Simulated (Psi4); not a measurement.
# A workflow on OH (SMILES [OH]), part 2 of 2

Psi4 1.11.

## (3) The harmonic vibrations at UBLYP/STO-3G (density fitting) (run 2)

File ho.xyz:

```xyz
2
HO
O      0.420686    -0.134689     0.217030
H     -0.492161     0.157573    -0.253903
```

File run.py:

```python
import numpy as np
from ase.calculators.psi4 import Psi4
from ase.io import read
from ase.vibrations import Vibrations

a = read('ho.xyz')
calc = Psi4(atoms=a, method='blyp', basis='STO-3G', memory='1600MB', num_threads=1, charge=0, multiplicity=2, label='psi4-calc', reference='uks')
a.calc = calc

vib = Vibrations(a, delta=0.005)
vib.run()
vib.summary()
```

Run with:

```bash
$ python run.py
```

psi4-calc.dat:

```text
gradient() will perform analytic gradient computation.

   => Loading Basis Set <=

    Name: STO-3G
    Role: ORBITAL
    Keyword: BASIS

         ---------------------------------------------------------
                                   SCF
                              UKS Reference
                        1 Threads,   1525 MiB Core
         ---------------------------------------------------------

  ==> Geometry <==

    Molecular point group: c1
    Full point group: C_inf_v

    Geometry (in Angstrom), charge = 0, multiplicity = 2:

       Center              X                  Y                   Z               Mass
    ------------   -----------------  -----------------  -----------------  -----------------
         O            0.054108342305    -0.017323617582     0.027617839852    15.994914619570
         H           -0.858738657695     0.274938382418    -0.438315160148     1.007825032230

  Running in c1 symmetry.

  Rotational constants: A = ************  B =     15.65476  C =     15.65476 [cm^-1]
  Rotational constants: A = ************  B = 469317.84148  C = 469317.84148 [MHz]
  Nuclear repulsion =    3.972282560175800

  Charge       = 0
  Multiplicity = 2
  Electrons    = 9
  Nalpha       = 5
  Nbeta        = 4

  ==> Algorithm <==

  SCF Algorithm Type is DF.
  DIIS enabled.
  MOM disabled.
  Fractional occupation disabled.
  Guess Type is SAD.
  Energy threshold   = 1.00e-08
  Density threshold  = 1.00e-08
  Integral threshold = 1.00e-12

  ==> Primary Basis <==

  Basis Set: STO-3G
    Blend: STO-3G
    Number of shells: 4
    Number of basis functions: 6
    Number of Cartesian functions: 6
    Spherical Harmonics?: true
    Max angular momentum: 1

  ==> DFT Potential <==

   => LibXC <=

    Version 7.1.2

   => Composite Functional: BLYP <=

    BLYP GGA Exchange-Correlation Functional

    Deriv               =              1
    GGA                 =           TRUE
    Meta                =          FALSE

    Exchange Hybrid     =          FALSE
    MP2 Hybrid          =          FALSE

   => Exchange Functionals <=

    1.0000     XC_GGA_X_B88

   => Correlation Functionals <=

    1.0000     XC_GGA_C_LYP

   => LibXC Density Thresholds  <==

    XC_GGA_C_LYP:  1.00E-14
    XC_GGA_X_B88:  1.00E-15

   => Molecular Quadrature <=

    Radial Scheme          =       TREUTLER
    Pruning Scheme         =           NONE
    Nuclear Scheme         =       TREUTLER

    Blocking Scheme        =         OCTREE
    BS radius alpha        =              1
    Pruning alpha          =              1
    Radial Points          =             75
    Spherical Points       =            302
    Total Points           =          43550
    Total Blocks           =            387
    Max Points             =            253
    Max Functions          =              6
    Weights Tolerance      =       1.00E-15

   => Loading Basis Set <=

    Name: (STO-3G AUX)
    Role: JKFIT
    Keyword: DF_BASIS_SCF

  ==> Integral Setup <==

  DFHelper Memory: AOs need 0.000 GiB; user supplied 1.110 GiB.
  SCF_SUBTYPE=INCORE selected. In-core MEM_DF algorithm will be used.
  Using in-core AOs.

  ==> MemDFJK: Density-Fitted J/K Matrices <==

    J tasked:                   Yes
    K tasked:                    No
    wK tasked:                   No
    Memory [MiB]:              1136
    Algorithm:                 Core
    Schwarz Cutoff:           1E-12
    Mask sparsity (%):       0.0000
    Fitting Condition:        1E-10

   => Auxiliary Basis Set <=

  Basis Set: (STO-3G AUX)
    Blend: DEF2-UNIVERSAL-JKFIT
    Number of shells: 31
    Number of basis functions: 95
    Number of Cartesian functions: 113
    Spherical Harmonics?: true
    Max angular momentum: 4

  Cached 100.0% of DFT collocation blocks in 0.007 [GiB].

  Minimum eigenvalue in the overlap matrix is 4.4217160382E-01.
  Reciprocal condition number of the overlap matrix is 2.7911808010E-01.
    Using symmetric orthogonalization.

  ==> Pre-Iterations <==

  SCF Guess: Superposition of Atomic Densities via on-the-fly atomic UHF (no occupation information).

   -------------------------
    Irrep   Nso     Nmo
   -------------------------
     A          6       6
   -------------------------
    Total       6       6
   -------------------------

  ==> Iterations <==

                           Total Energy        Delta E     RMS |[F,P]|

   @DF-UKS iter SAD:   -74.21886983683885   -7.42189e+01   0.00000e+00
   @DF-UKS iter   1:   -74.63049219801475   -4.11622e-01   1.33626e-02 DIIS/ADIIS
   @DF-UKS iter   2:   -74.63158541248245   -1.09321e-03   1.31321e-02 DIIS/ADIIS
   @DF-UKS iter   3:   -74.63726516492538   -5.67975e-03   7.19204e-04 DIIS/ADIIS
   @DF-UKS iter   4:   -74.63728586559787   -2.07007e-05   1.60828e-04 DIIS/ADIIS
   @DF-UKS iter   5:   -74.63728804527177   -2.17967e-06   1.68185e-05 DIIS
   @DF-UKS iter   6:   -74.63728807282237   -2.75506e-08   2.35114e-07 DIIS
   @DF-UKS iter   7:   -74.63728807282874   -6.36646e-12   2.04091e-08 DIIS
   @DF-UKS iter   8:   -74.63728807282982   -1.08002e-12   2.03292e-08 DIIS
   @DF-UKS iter   9:   -74.63728807283161   -1.79057e-12   2.03291e-08 DIIS
   @DF-UKS iter  10:   -74.63728807283427   -2.65743e-12   2.03291e-08 DIIS
   @DF-UKS iter  11:   -74.63728807283948   -5.21538e-12   2.03290e-08 DIIS
   @DF-UKS iter  12:   -74.63728807284622   -6.73595e-12   2.03289e-08 DIIS
   @DF-UKS iter  13:   -74.63728807283755    8.66862e-12   2.03291e-08 DIIS
   @DF-UKS iter  14:   -74.63728807446928   -1.63173e-09   1.99794e-08 DIIS
   @DF-UKS iter  15:   -74.63728805906577    1.54035e-08   1.07884e-07 DIIS
   @DF-UKS iter  16:   -74.63728806013704   -1.07127e-09   1.19606e-07 DIIS
   @DF-UKS iter  17:   -74.63728807688308   -1.67460e-08   1.85744e-08 DIIS
   @DF-UKS iter  18:   -74.63728808063499   -3.75191e-09   7.58483e-09 DIIS
  Energy and wave function converged.

  ==> Post-Iterations <==

   Electrons on quadrature grid:
      Nalpha   =    5.0000000394 ; deviation = 3.942e-08
      Nbeta    =    4.0000000325 ; deviation = 3.251e-08
      Ntotal   =    9.0000000719 ; deviation = 7.193e-08

   @Spin Contamination Metric:   1.304260447E-03
   @S^2 Expected:                7.500000000E-01
   @S^2 Observed:                7.513042604E-01
   @S   Expected:                5.000000000E-01
   @S   Observed:                5.000000000E-01

    Orbital Energies [Eh]
    ---------------------

    Alpha Occupied:

       1A    -18.520633     2A     -0.790755     3A     -0.271849
       4A     -0.177364     5A     -0.089505

    Alpha Virtual:

       6A      0.246570

    Beta Occupied:

       1A    -18.505792     2A     -0.733446     3A     -0.247854
       4A     -0.061110

    Beta Virtual:

       5A     -0.033798     6A      0.263750

    Final Occupation by Irrep:
              A
    DOCC [     4 ]
    SOCC [     1 ]
    NA   [     5 ]
    NB   [     4 ]

  @DF-UKS Final Energy:   -74.63728808063499

   => Energetics <=

    Nuclear Repulsion Energy =              3.9722825601758003
    One-Electron Energy =                -111.3885379146977783
    Two-Electron Energy =                  41.7330379318448479
    DFT Exchange-Correlation Energy =      -8.9540706579578586
    Empirical Dispersion Energy =           0.0000000000000000
    VV10 Nonlocal Energy =                  0.0000000000000000
    Total Energy =                        -74.6372880806349883

  UHF NO Occupations:
  HONO-2 :    3  A 2.0000000
  HONO-1 :    4  A 1.9993477
  HONO-0 :    5  A 1.0000000
  LUNO+0 :    6  A 0.0006523

Computation Completed

Properties will be evaluated at   0.000000,   0.000000,   0.000000 [a0]

Properties computed using the SCF density matrix

 Multipole Moments:

 ------------------------------------------------------------------------------------
     Multipole            Electronic (a.u.)      Nuclear  (a.u.)        Total (a.u.)
 ------------------------------------------------------------------------------------

 L = 1.  Multiply by 2.5417464519 to convert [e a0] to [Debye]
 Dipole X            :          0.4544976           -0.8047813           -0.3502837
 Dipole Y            :         -0.1455144            0.2576631            0.1121487
 Dipole Z            :          0.2319835           -0.4107744           -0.1787909
 Magnitude           :                                                    0.4089526

 ------------------------------------------------------------------------------------

	total time  =          1 seconds =       0.02 minutes

         ------------------------------------------------------------
                                   SCF GRAD
         ------------------------------------------------------------

  ==> Geometry <==

    Molecular point group: c1
    Full point group: C_inf_v

    Geometry (in Angstrom), charge = 0, multiplicity = 2:

       Center              X                  Y                   Z               Mass
    ------------   -----------------  -----------------  -----------------  -----------------
         O            0.054108342305    -0.017323617582     0.027617839852    15.994914619570
         H           -0.858738657695     0.274938382418    -0.438315160148     1.007825032230

  Nuclear repulsion =    3.972282560175800

  ==> Basis Set <==

  Basis Set: STO-3G
    Blend: STO-3G
    Number of shells: 4
    Number of basis functions: 6
    Number of Cartesian functions: 6
    Spherical Harmonics?: true
    Max angular momentum: 1

  ==> DFJKGrad: Density-Fitted SCF Gradients <==

    Gradient:                    1
    J tasked:                  Yes
    K tasked:                   No
    wK tasked:                  No
    Integrals threads:           1
    Memory [MiB]:             1144
    Schwarz Cutoff:          1E-12
    Fitting Condition:       1E-10

   => Auxiliary Basis Set <=

  Basis Set: (STO-3G AUX)
    Blend: DEF2-UNIVERSAL-JKFIT
    Number of shells: 31
    Number of basis functions: 95
    Number of Cartesian functions: 113
    Spherical Harmonics?: true
    Max angular momentum: 4

  ==> DFT Potential <==

   => LibXC <=

    Version 7.1.2

   => Composite Functional: BLYP <=

    BLYP GGA Exchange-Correlation Functional

    Deriv               =              1
    GGA                 =           TRUE
    Meta                =          FALSE

    Exchange Hybrid     =          FALSE
    MP2 Hybrid          =          FALSE

   => Exchange Functionals <=

    1.0000     XC_GGA_X_B88

   => Correlation Functionals <=

    1.0000     XC_GGA_C_LYP

   => LibXC Density Thresholds  <==

    XC_GGA_C_LYP:  1.00E-14
    XC_GGA_X_B88:  1.00E-15

   => Molecular Quadrature <=

    Radial Scheme          =       TREUTLER
    Pruning Scheme         =           NONE
    Nuclear Scheme         =       TREUTLER

    Blocking Scheme        =         OCTREE
    BS radius alpha        =              1
    Pruning alpha          =              1
    Radial Points          =             75
    Spherical Points       =            302
    Total Points           =          43550
    Total Blocks           =            387
    Max Points             =            253
    Max Functions          =              6
    Weights Tolerance      =       1.00E-15

  -Total Gradient:
     Atom            X                  Y                   Z
    ------   -----------------  -----------------  -----------------
       1       -0.001418960989     0.000454302173    -0.000724262389
       2        0.001418969936    -0.000454305038     0.000724266956

	total time  =          0 seconds =       0.00 minutes
```

On the terminal:

```text
---------------------
  #    meV     cm^-1
---------------------
  0    0.5i      3.8i
  1    0.0i      0.0i
  2    0.2       1.5
  3    2.7      22.1
  4    3.4      27.2
  5  418.8    3377.6
---------------------
Zero-point energy: 0.213 eV
```

It took 9.3 s on 1 thread of Intel Xeon 6975P-C (Granite Rapids), shared host; peak memory 0.3 GiB.

## (4) Results

What follows sums up all 2 parts.

| quantity | value |
| --- | --- |
| run 1, UBLYP/STO-3G: total energy at the end | -74.63729 Eh |
| run 1, UBLYP/STO-3G: dipole moment | 1.04 D |
| run 1, UBLYP/STO-3G: HOMO energy (highest over α and β) | -1.67 eV |
| run 1, UBLYP/STO-3G: LUMO energy (lowest over α and β) | -0.92 eV |
| run 1, UBLYP/STO-3G: bond length | 1.068 Å |
| run 1, UBLYP/STO-3G: ⟨S²⟩ | 0.751 |

The optimisation (run 1, UBLYP/STO-3G) took 4 steps and changed the energy by -0.216 eV.
